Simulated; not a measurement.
A nudged elastic band was laid between two geometries of FH₃OSi (6 atoms, charge 0, multiplicity 1).

The calculation used UKS PBE-D4/STO-3G.

```json
{"movable images": "7", "climbing image": "yes", "spring": "5.0 eV/Å²", "optimiser": "quadratic models (default)", "start path": "through a guess of the saddle point", "force threshold": "0.05 eV/Å", "iteration limit": "60", "end points": "relaxed"}
```

Image 0:

```xyz
6
Properties=species:S:1:pos:R:3
Si -0.219 0.322 0.096
F -0.051 1.076 -1.367
O 0.073 -1.372 -0.077
H 1.088 -1.411 -0.272
H -1.596 0.419 0.575
H 0.706 0.966 1.045
```

Image 8:

```xyz
6
Properties=species:S:1:pos:R:3
Si -0.086 0.369 0.130
F -0.001 1.100 -1.353
O 0.801 -1.112 0.115
H 0.228 -1.721 -0.495
H -1.509 0.176 0.455
H 0.568 1.188 1.148
```

Task: What changes between the two ends?

Result: No bond is made or broken.  The two ends are copies of one structure, up to a mirror image or an exchange of like atoms.

Task: What energy profile does the band end with?

Result: The run converged. The highest image is number 6 of 0 to 8, 9.4 kJ/mol above the ends, which have the same energy within 2 meV. A vibrational analysis at the climbing image gives one clearly imaginary mode, 322i cm⁻¹: a first-order saddle point. Limits of this set-up: minimal basis.

| image | path coordinate (Å) | energy (kJ/mol) |
| --- | --- | --- |
| 0 | 0.00 | 0.0 |
| 1 | 0.15 | 0.5 |
| 2 | 0.29 | 2.1 |
| 3 | 0.43 | 4.3 |
| 4 | 0.58 | 6.8 |
| 5 | 0.72 | 8.7 |
| 6 | 0.87 | 9.4 |
| 7 | 1.30 | 4.2 |
| 8 | 1.73 | 0.0 |

Task: What is the geometry of the highest image?

Result: 
```xyz
6
Properties=species:S:1:pos:R:3
Si -0.159 0.330 0.184
F 0.069 0.924 -1.344
O 0.376 -1.322 0.209
H 0.688 -1.450 -0.770
H -1.578 0.401 0.559
H 0.605 1.117 1.162
```

Task: What are the harmonic wavenumbers there?

Result: 322i, 244, 641, 749, 776, 857, 981, 1100, 1220, 2486, 2511, 3579 cm⁻¹.

Time of the run: 2.3 min on 1 thread of Arm Neoverse V1 (shared host), peak memory 0.095 GiB.
